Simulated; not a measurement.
Input file for the program: U-CCSD(T)/cc-pVDZ on OH, 2S+1 = 2, a point of a bond scan (R = 2.247 Å).

Input:
```yaml
crystal:
  periodic: [false, false, false]
  atoms:
    - {symbol: O, position_ang: [-0.00000000, -0.00000000, -0.10853160]}
    - {symbol: H, position_ang: [0.00000000, 0.00000000, 2.13807257]}
basis:
  gaussian:
    orbitals: cc-pVDZ
magnetization: {spin_polarized: true, initial_magnetization: 1}
correlation: {method: ccsd_t, electrons: outside_noble_gas}
scf: {omitted_lower_state_checks: [cluster_reference]}
```

The head of its log:

```
WARN dft: RAYON_NUM_THREADS=1 ignored (pool sized by the plan → 1); use --threads N
Functional definition: HF
these checks for a lower state are left out or cut short: cluster_reference
integrals: 0.00 GiB planned
172 factors; integrals over basis functions are off by at most 1.7e-3 eV
mean field: 0.04 GiB planned
mean field evaluation 1: about -2041.3951 eV, gradient 1.8e1 eV
mean field evaluation 2: about -2041.3951 eV, gradient 1.8e1 eV
mean field evaluation 4: about -2045.5554 eV, gradient 8.4e0 eV
mean field evaluation 8: about -2044.5349 eV, gradient 5.9e-1 eV
mean field evaluation 16: about -2048.7948 eV, gradient 2.8e-6 eV
mean field evaluation 32: about -2047.5439 eV, gradient 1.4e1 eV
mean field evaluation 64: about -2047.6487 eV, gradient 8.5e-1 eV
mean field evaluation 96: about -2048.6159 eV, gradient 5.1e-7 eV
mean field evaluation 128: about -2047.6234 eV, gradient 1.5e0 eV
mean field evaluation 160: about -2044.6809 eV, gradient 6.8e0 eV
mean field -2048.79479976 eV, -75.2918201681 hartree, gradient 2.8e-6 eV, S^2 1.716413; 16 other end points of the search recorded, 0 dependent functions left out
1 core orbitals not correlated
reference -2048.79479976 eV, -75.2918201681 hartree; 4, 3 occupied and 14, 15 virtual orbitals, 172 factors
```

**Question.** What total energy does the run end on?

**Answer.** -75.4129 hartree (reference determinant -75.2918, T1 diagnostic 0.017). Its determinant has ⟨S²⟩ = 1.72, a mixture of spin states.
